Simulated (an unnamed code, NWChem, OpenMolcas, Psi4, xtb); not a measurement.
## Ligand exchange: C3H7F + SiH3F → C2H4F2 + SiH3(CH3)

Gas-phase species: C3H7F (1-fluoropropane) `CCCF`, singlet; SiH3F `F[SiH3]`, singlet; C2H4F2 (1,2-difluoroethane) `FCCF`, singlet; SiH3(CH3) (methylsilane), singlet. The partners trade CH3 for F: C–CH3 and Si–F bonds give way to C–F and Si–CH3.

Shapes, held fixed at every level: PBE0-D4/def2-TZVP. Flexible molecules stand in one conformer, not always the lowest. Programs: unnamed code, NWChem 7.3.0, OpenMolcas 26.06, Psi4 1.11, xtb 6.7.1. Electronic energies: no zero-point or thermal term.

```json
{"level": "GFN0-xTB", "kind": "semi-empirical", "ΔE (kJ/mol)": "+114.4"}
{"level": "HF/STO-3G", "kind": "Hartree–Fock", "ΔE (kJ/mol)": "+43.9"}
{"level": "HF/3-21G", "kind": "Hartree–Fock", "ΔE (kJ/mol)": "+156.2"}
{"level": "HF/def2-SVP", "kind": "Hartree–Fock", "ΔE (kJ/mol)": "+162.1"}
{"level": "B3LYP/6-31G* (spherical functions)", "kind": "global hybrid", "ΔE (kJ/mol)": "+162.8"}
{"level": "PBE0/def2-SVP", "kind": "global hybrid", "ΔE (kJ/mol)": "+147.4"}
```

PBE0/def2-SVP gives ΔE = +147.4 kJ/mol; the levels span +43.9 to +162.8. The median of the levels is +151.8. No measured value is set beside it here. PBE0/def2-SVP lies outside the range of the other correlated levels here, so it shouldn't be taken on trust. Rows in sets without polarisation functions are far from converged.

The unnamed code was a development build.
